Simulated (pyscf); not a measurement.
Hydrogen shift: ketene (H₂C=C=O) -> HC≡C–OH

Gas phase, singlet surface, charge 0. Bonds broken: C1–H4. Bonds formed: O3–H4. PySCF, gas phase, ωB97X-D3(BJ)/def2-SVP geometries. MP2 and CC: frozen core, UHF for open shells. ΔMP2 is the change of the MP2 total energy from the triple- to the quadruple-zeta basis.

Transition state (Å):

```xyz
5

C     -0.8014     0.3039    -0.0895
C     -1.0798    -0.7147     0.5513
O     -1.5706    -1.8329     0.9267
H     -1.8217    -1.1477    -0.2805
H     -0.5479     1.1955    -0.6336
```

One imaginary mode, 1933i cm⁻¹; descent along it reached the two sides named.

| bond | change | reactant side (Å) | saddle | product side |
|---|---|---|---|---|
| C1–H4 | breaks | 1.091 | 1.785 | 3.0 |
| O3–H4 | forms | 3.2 | 1.411 | 0.967 |

Electronic energies relative to the reactant's lowest minimum found (kcal/mol):

```
level                             barrier  reaction energy  reverse barrier
--------------------------------  -------  ---------------  ---------------
ωB97X-D3(BJ)/def2-TZVP              102.4            +37.8             64.6
PBE/def2-TZVP                        90.9            +39.2             51.7
r²SCAN/def2-TZVP                     95.4            +40.1             55.3
B3LYP-D3(BJ)/def2-TZVP               98.7            +38.1             60.7
PBE0-D3(BJ)/def2-TZVP                97.5            +37.9             59.6
M06-2X/def2-TZVP                     99.0            +33.5             65.5
ωB97M-D3(BJ)/def2-TZVP              100.9            +36.7             64.2
HF/def2-TZVP                        118.9            +36.5             82.4
MP2/def2-QZVPP                       94.0            +33.2             60.8
CCSD/def2-TZVPP                     102.2            +33.6             68.6
CCSD(T)/def2-TZVPP                   97.9            +34.2             63.8
CCSD(T)/def2-TZVPP + ΔMP2(QZVPP)     97.0            +33.5             63.5
```

With CCSD(T)/def2-TZVPP + ΔMP2(QZVPP) energies and thermal terms (ideal gas, 1 atm, RRHO with modes under 100 cm⁻¹ raised to 100, one conformer, R ln 2 for rigid chiral ones), in kcal/mol:

```
T (K)   ΔH‡   ΔG‡     ΔH     ΔG
-----  ----  ----  -----  -----
298    93.7  93.1  +33.9  +33.6
600    93.8  92.4  +34.1  +33.2
900    93.6  91.8  +34.2  +32.7
1200   93.3  91.2  +34.2  +32.2
```

At the saddle there is also a short C–H contact that neither side keeps, so another atom assists the step. The same reactants have a lower exit, to cyclic C₂H₂O (SMILES [C]1CO1) [singlet] (barrier +91.7 kcal/mol at ωB97M-D3(BJ), against +100.9 kcal/mol here). At that other saddle the closed-shell solution is unstable towards an open-shell one, so its barrier is only a rough guide. One saddle was located; it need not be the lowest between these sides. The CCSD(T) − MP2 part came from the unnamed code, without density fitting, on the same reference.
